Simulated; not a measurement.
Relaxation of formaldehyde (intended: SMILES C=O; every atom displaced at random, sigma 0.10 A). Method: CAM-B3LYP/def2-TZVP, restricted.

Input:
```yaml
crystal:
  periodic: [false, false, false]
  atoms:
    - { symbol: C, position_ang: [0.0271, 0.0742, 0.048] }
    - { symbol: O, position_ang: [1.185, -0.2538, 0.01] }
    - { symbol: H, position_ang: [-0.8641, -0.8559, 0.1284] }
    - { symbol: H, position_ang: [-0.348, 1.0355, -0.1864] }
basis:
  gaussian: { orbitals: def2-TZVP }
hamiltonian:
  xc: cam_b3lyp
magnetization:
  spin_polarized: false
relax:
  f_tol: 0.004
  max_steps: 150
  escape_saddle: false
```

Output:

```
[...]
integrals: 0.01 GiB planned
419 factors; their error is unknown
integrals: 0.04 GiB planned
133 factors; integrals over basis functions are off by at most 1.6e-6 eV
mean field: 0.15 GiB planned
mean field evaluation 1: about -3112.4552 eV, gradient 4.1e1 eV
mean field evaluation 2: about -3107.9771 eV, gradient 6.6e1 eV
mean field evaluation 4: about -3115.3388 eV, gradient 1.8e0 eV
mean field evaluation 8: about -3115.3432 eV, gradient 4.2e-2 eV
mean field -3115.34321215 eV, -114.4867513912 hartree, gradient 3.6e-5 eV, S^2 0.000000; 0 other end points of the search recorded, 0 dependent functions left out
the calculation of the forces begins
reference -3115.34330215 eV, -114.4867546985 hartree; 8, 8 occupied and 66, 66 virtual orbitals, 419 factors
relax step   1: F+E_penalty+E_count = -3115.34321215 eV  Δ(F+E_penalty+E_count) = +0.000e0 eV  max|allowed force component| = 4.874e0 eV/Å  Δτ_max = 0.0000 Å  (25 SCF iters, accepted)
these checks for a lower state are left out or cut short: starts, cluster_reference, orbital_swaps, neighbouring_geometries, increment
integrals: 0.01 GiB planned
419 factors; their error is unknown
integrals: 0.04 GiB planned
133 factors; integrals over basis functions are off by at most 1.5e-6 eV
mean field: 0.15 GiB planned
mean field evaluation 16: about -3115.4568 eV, gradient 8.3e-1 eV
mean field -3115.45814091 eV, -114.4909749449 hartree, gradient 8.8e-6 eV, S^2 0.000000; 0 other end points of the search recorded, 0 dependent functions left out
the calculation of the forces begins
reference -3115.45823194 eV, -114.4909782902 hartree; 8, 8 occupied and 66, 66 virtual orbitals, 419 factors
relax step   2: F+E_penalty+E_count = -3115.45814091 eV  Δ(F+E_penalty+E_count) = -1.149e-1 eV  max|allowed force component| = 3.418e0 eV/Å  Δτ_max = 0.1947 Å  (38 SCF iters, accepted)
these checks for a lower state are left out or cut short: starts, cluster_reference, orbital_swaps, neighbouring_geometries, increment
integrals: 0.01 GiB planned
419 factors; their error is unknown
integrals: 0.04 GiB planned
133 factors; integrals over basis functions are off by at most 1.5e-6 eV
mean field: 0.15 GiB planned
mean field -3115.72749361 eV, -114.5008734744 hartree, gradient 7.2e-6 eV, S^2 0.000000; 0 other end points of the search recorded, 0 dependent functions left out
the calculation of the forces begins
reference -3115.72758451 eV, -114.5008768148 hartree; 8, 8 occupied and 66, 66 virtual orbitals, 419 factors
relax step   3: F+E_penalty+E_count = -3115.72749361 eV  Δ(F+E_penalty+E_count) = -2.694e-1 eV  max|allowed force component| = 3.868e0 eV/Å  Δτ_max = 0.1257 Å  (37 SCF iters, accepted)
these checks for a lower state are left out or cut short: starts, cluster_reference, orbital_swaps, neighbouring_geometries, increment
integrals: 0.01 GiB planned
419 factors; their error is unknown
integrals: 0.04 GiB planned
133 factors; integrals over basis functions are off by at most 1.6e-6 eV
mean field: 0.15 GiB planned
mean field evaluation 32: about -3115.7897 eV, gradient 3.6e-2 eV
mean field -3115.78667816 eV, -114.5030484664 hartree, gradient 8.8e-6 eV, S^2 0.000000; 0 other end points of the search recorded, 0 dependent functions left out
the calculation of the forces begins
reference -3115.78676855 eV, -114.5030517882 hartree; 8, 8 occupied and 66, 66 virtual orbitals, 419 factors
relax step   4: F+E_penalty+E_count = -3115.78667816 eV  Δ(F+E_penalty+E_count) = -5.918e-2 eV  max|allowed force component| = 9.621e-1 eV/Å  Δτ_max = 0.0194 Å  (32 SCF iters, accepted)
these checks for a lower state are left out or cut short: starts, cluster_reference, orbital_swaps, neighbouring_geometries, increment
integrals: 0.01 GiB planned
419 factors; their error is unknown
integrals: 0.04 GiB planned
133 factors; integrals over basis functions are off by at most 1.6e-6 eV
mean field: 0.15 GiB planned
mean field -3115.80728934 eV, -114.5038059134 hartree, gradient 7.6e-6 eV, S^2 0.000000; 0 other end points of the search recorded, 0 dependent functions left out
the calculation of the forces begins
reference -3115.80737996 eV, -114.5038092436 hartree; 8, 8 occupied and 66, 66 virtual orbitals, 419 factors
relax step   5: F+E_penalty+E_count = -3115.80728934 eV  Δ(F+E_penalty+E_count) = -2.061e-2 eV  max|allowed force component| = 2.499e-1 eV/Å  Δτ_max = 0.0188 Å  (32 SCF iters, accepted)
these checks for a lower state are left out or cut short: starts, cluster_reference, orbital_swaps, neighbouring_geometries, increment
integrals: 0.01 GiB planned
419 factors; their error is unknown
integrals: 0.04 GiB planned
133 factors; integrals over basis functions are off by at most 1.6e-6 eV
mean field: 0.15 GiB planned
mean field -3115.80861802 eV, -114.5038547414 hartree, gradient 6.8e-6 eV, S^2 0.000000; 0 other end points of the search recorded, 0 dependent functions left out
the calculation of the forces begins
reference -3115.80870871 eV, -114.5038580741 hartree; 8, 8 occupied and 66, 66 virtual orbitals, 419 factors
relax step   6: F+E_penalty+E_count = -3115.80861802 eV  Δ(F+E_penalty+E_count) = -1.329e-3 eV  max|allowed force component| = 2.119e-2 eV/Å  Δτ_max = 0.0068 Å  (33 SCF iters, accepted)
these checks for a lower state are left out or cut short: starts, cluster_reference, orbital_swaps, neighbouring_geometries, increment
integrals: 0.01 GiB planned
419 factors; their error is unknown
integrals: 0.04 GiB planned
133 factors; integrals over basis functions are off by at most 1.6e-6 eV
mean field: 0.15 GiB planned
mean field -3115.80863128 eV, -114.5038552284 hartree, gradient 6.8e-6 eV, S^2 0.000000; 0 other end points of the search recorded, 0 dependent functions left out
the calculation of the forces begins
reference -3115.80872196 eV, -114.5038585609 hartree; 8, 8 occupied and 66, 66 virtual orbitals, 419 factors
relax step   7: F+E_penalty+E_count = -3115.80863128 eV  Δ(F+E_penalty+E_count) = -1.325e-5 eV  max|allowed force component| = 9.975e-4 eV/Å  Δτ_max = 0.0008 Å  (32 SCF iters, accepted)
integrals: 0.01 GiB planned
419 factors; their error is unknown
integrals: 0.04 GiB planned
133 factors; integrals over basis functions are off by at most 1.6e-6 eV
mean field: 0.15 GiB planned
mean field evaluation 64: about -3115.8086 eV, gradient 6.8e-6 eV
mean field -3115.80863128 eV, -114.5038552284 hartree, gradient 6.8e-6 eV, S^2 0.000000; 1 other end points of the search recorded, 0 dependent functions left out
the calculation of the forces begins
reference -3115.80872196 eV, -114.5038585609 hartree; 8, 8 occupied and 66, 66 virtual orbitals, 419 factors
Total energy: -3115.80872196 eV, -114.5038585609 hartree
Atom 0 at    -0.006368     0.001440    -0.000220 Å, force    -0.000918    -0.000017    -0.000036 eV/Å
Atom 1 at     1.158427    -0.261416     0.040247 Å, force     0.000998    -0.000173     0.000039 eV/Å
Atom 2 at    -0.784921    -0.774327     0.118773 Å, force    -0.000209    -0.000728     0.000125 eV/Å
Atom 3 at    -0.367138     1.034302    -0.158800 Å, force     0.000130     0.000918    -0.000128 eV/Å
Dipole moment:    -0.487246     0.109957    -0.016929 e Å
```

Vibrations at the relaxed geometry, end of the output:

```
integrals: 0.01 GiB planned
419 factors; their error is unknown
integrals: 0.04 GiB planned
133 factors; integrals over basis functions are off by at most 1.6e-6 eV
mean field: 0.15 GiB planned
mean field -3115.80861412 eV, -114.5038545979 hartree, gradient 1.0e-6 eV, S^2 0.000000; 0 other end points of the search recorded, 0 dependent functions left out
the calculation of the forces begins
reference -3115.80870478 eV, -114.5038579296 hartree; 8, 8 occupied and 66, 66 virtual orbitals, 419 factors
Total energy: -3115.80872174 eV, -114.5038585528 hartree
Atom 0 at    -0.006368     0.001440    -0.000220 Å, force    -0.000919    -0.000012     0.000002 eV/Å
Atom 1 at     1.158427    -0.261416     0.040247 Å, force     0.000999    -0.000172     0.000026 eV/Å
Atom 2 at    -0.784921    -0.774327     0.118773 Å, force    -0.000212    -0.000729     0.000112 eV/Å
Atom 3 at    -0.367138     1.034302    -0.158800 Å, force     0.000132     0.000913    -0.000140 eV/Å
Dipole moment:    -0.487246     0.109957    -0.016929 e Å
Vibrations: 1215.48 1276.52 1541.50 1853.42 2919.02 2981.23 cm⁻¹, zero-point energy 0.730711 eV
```

Outcome: the intended bonds are there; minimum. Bonds are judged by distance (1.2 times the sum of covalent radii, 1.32 for bridging hydrogen, 1.5 where pieces are held stiffly; atoms across a flat four-ring of two O, N, S or halogen bridges, and doubly bridged s-block atoms, are not joined).
